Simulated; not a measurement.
The input, for the program:

```yaml
crystal:
  periodic: [false, false, false]
  atoms:
    - {symbol: C, position_ang: [0.000000, 0.049608, 1.179588]}
    - {symbol: S, position_ang: [0.000000, -0.061689, -0.524179]}
    - {symbol: H, position_ang: [0.000000, 0.998979, 1.690196]}
    - {symbol: H, position_ang: [0.000000, -0.879228, 1.728954]}
    - {symbol: H, position_ang: [0.000000, 1.251603, -0.799831]}
basis:
  gaussian: {orbitals: def2-mTZVP, fitting: {mean_field: def2-universal-jkfit}, point_charges: [{charge: 1.00, position_ang: [2.695, 0.249, -0.681]}]}
total_charge: 1
magnetization: {spin_polarized: false}
hamiltonian: {xc: hf}
scf: {lower_state_search: off}
output: {orbitals: {seedname: orbitals}}
```

```sh
$ dft run in.yaml --threads 1 --pin off --events-out ev --progress --plain --max-ram 2393MiB
```

The program prints:

```
these checks for a lower state are left out or cut short: stability, starts, cluster_reference, orbital_swaps, neighbouring_geometries, increment
257 factors; integrals over basis functions are off by at most 5.5e-1 eV
mean field evaluation 1: about -11881.5652 eV, gradient 1.9e1 eV
mean field evaluation 2: about -11882.6173 eV, gradient 7.5e0 eV
mean field evaluation 4: about -11882.8062 eV, gradient 1.1e0 eV
mean field evaluation 8: about -11882.8146 eV, gradient 1.7e-6 eV
mean field -11882.81464071 eV, -436.6853835849 hartree, gradient 1.7e-6 eV, S^2 0.000000; 0 other end points of the search recorded, 0 dependent functions left out
reference -11882.81464071 eV, -436.6853835849 hartree; 12, 12 occupied and 38, 38 virtual orbitals, 257 factors
Total energy: -11882.81464071 eV, -436.6853835849 hartree
Checks for a lower state left out: stability, starts, cluster_reference, orbital_swaps, neighbouring_geometries, increment
```

Ran on 1 thread of Intel Xeon, shared host: 0.12 s wall, 0.17 GiB peak host memory.
